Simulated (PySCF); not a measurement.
An unknown is described by computed data only.

Formula: C3H8FN.

- Rotational structure: rotational constants A, B, C: 7.845, 3.533, 2.692 GHz [GFN2-xTB]
- Triplet: lowest triplet excitation (Tamm–Dancoff): 6.13 eV [TDA PBE0/def2-SVPD]
- Dipole: 2.16 D [PBE0/def2-SVPD]
- 1H NMR: chemical shifts (computed TMS as zero) by class: 4.93 (1 H), 4.06 (1 H), 2.97 (1 H), 1.16 (3 H), 0.41 (2 H) ppm [GIAO PBE0/pcSseg-1]
- UV, first state: lowest singlet excitation: 6.44 eV (193 nm, f = 0.034) [TDDFT PBE0/def2-SVPD]
- XPS: C1s 290.6, C1s 291.7, C1s 292.9, N1s 405.2, F1s 692.4 eV [ΔSCF SCAN, pcX-2 on the ionised atom, pcseg-1 elsewhere, spin-free X2C]
- 13C NMR: chemical shifts (computed TMS as zero) by class: 92.0 (1 C), 52.1 (1 C), 27.4 (1 C) ppm [GIAO PBE0/pcSseg-1]
- NMR, other nuclei: isotropic shieldings of nuclei other than C and H, by class: 218 (1 N), 425 (1 F) ppm [GIAO PBE0/pcSseg-1]

Gas-phase values; electronic properties from PySCF, density fitting. Levels stand in brackets. NMR shifts are as computed; neighbouring signals can stand in another order in a measured spectrum. One conformer (not necessarily the lowest) at the GFN2-xTB geometry, without solvent, vibrations or thermal averaging. NMR classes are plain means over equivalent atoms (diastereotopic ones count apart unless rotation or inversion swaps them), as if these changed places fast.

Question: Propose a structure and show how it fits.

Answer: Numbering: `[CH3:1][C@H:2]([NH2:3])[CH2:4][F:5]`. Its formula, C3H8FN, gives 0 degrees of unsaturation, so no ring and no π bond. 3 carbons fall into 3 classes; from least to most shielded: sp3 C–F carbon [C4] (92.0 ppm), sp3 carbon bound to nitrogen [C2] (52.1 ppm), methyl carbon [C1] (27.4 ppm). Hydrogen classes from least to most shielded: 1 H on an sp3 C–F carbon, C4 (4.93 ppm), 1 H on an sp3 C–F carbon, C4 (4.06 ppm), 1 H on an sp3 carbon bound to nitrogen, C2 (2.97 ppm), 3 H on a methyl carbon, C1 (1.16 ppm, a mean of values up to 1.3 ppm apart in this geometry), 2 H on a primary amine nitrogen, N3 (0.41 ppm, a mean of values up to 0.9 ppm apart in this geometry). The other shieldings belong to: 218 ppm, primary amine nitrogen [N3]; 425 ppm, alkyl fluorine [F5]. The core levels belong to: C1s 290.6 eV, methyl carbon [C1]; C1s 291.7 eV, sp3 carbon bound to nitrogen [C2]; C1s 292.9 eV, sp3 C–F carbon [C4]; N1s 405.2 eV, primary amine nitrogen [N3]; F1s 692.4 eV, alkyl fluorine [F5]. The optimised geometry has point group C1 and is an asymmetric top. Structure: `C[C@H](N)CF`. The assignments are read from this structure; whether some other isomer fits the data as well wasn't checked. The mirror image fits equally.

Shape of the structure used: `[CH3:1][C@H:2]([NH2:3])[CH2:4][F:5]`: C1–C2–C4–F5 -66°, H–N3–C2–C1 -58°, H–N3–C2–C1 61°.

Time and hardware: 3 timed runs behind this (inputs of 13 atoms) took 11 to 40 s of wall time each, on one thread (processor not recorded). Of these: PBE0/pcSseg-1 NMR shielding, 11 s; TDDFT PBE0/def2-SVPD, 17 s. The times give a sense of scale, and aren't a controlled comparison.
